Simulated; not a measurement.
# How far each method lies from RCCSDTQ for HSi–SiH⁺, doublet

Geometry: that of the HSi–SiH, triplet, kept fixed.

```yaml
atoms:
  - { symbol: Si, position_ang: [0.0000, -0.1356, 1.1285] }
  - { symbol: Si, position_ang: [0.0000, 0.1356, -1.1285] }
  - { symbol: H, position_ang: [0.0000, 1.2734, 1.6823] }
  - { symbol: H, position_ang: [0.0000, -1.2734, -1.6823] }
```

Basis cc-pVDZ. Correlated methods freeze the noble-gas cores, which leaves 9 electrons in 36 orbitals. Prefix R: restricted or restricted open-shell reference. Active spaces: valence = (9e, 10o) chosen from the atoms' valence shells.

Full CI isn't at hand for all of this; RCCSDTQ serves as the reference, and is uncertain by about the last step of the cluster series.

For open shells CISD is restricted-active-space CI with the open shells as a complete middle space.

* UHF ⟨S²⟩: 1.503
* T1 diagnostic (RCCSD): 0.0347
* largest doubles amplitude (RCCSD): 0.199

Question: From what is known of these methods and the diagnostics, rank them by the size of their error in total energy against RCCSDTQ in cc-pVDZ, smallest first (an estimate: the text doesn't fix the numbers).
A. RCCSD
B. BCCD(T)
C. MRCISD+Q (valence space)
D. RCCSDT(Q)
E. MRCISD (valence space)

Answer: D (0.1 kJ/mol), C (1.6 kJ/mol), B (8.7 kJ/mol), E (19.0 kJ/mol), A (36.2 kJ/mol).

All errors are against RCCSDTQ in cc-pVDZ. Within each family the higher level lies nearer, as is usual though not guaranteed.

Natural occupations of CASSCF (valence space) about the gap: 1.980 1.970 1.957 1.802 0.968 0.187 0.057 0.032 0.024 0.022; effectively unpaired electrons, Σ n²(2−n)², 1.27.

Run times: 92 timed runs behind this (inputs of 4 atoms) took 0.45 to 58 s of wall time each (median 4.6 s), on 1 to 2 threads of AMD EPYC 7R13, plus one NVIDIA H100 GPU for 12 of the runs. For example: BCCD(T)/cc-pVDZ (5 runs), 2 to 8 s each on one thread; CCSDTQ/cc-pVDZ (5 runs), 12 to 58 s each on one NVIDIA H100 GPU, with 2 threads. The times give a sense of scale, and aren't a controlled comparison. The hosts and some GPUs were shared, and the program was a development build.
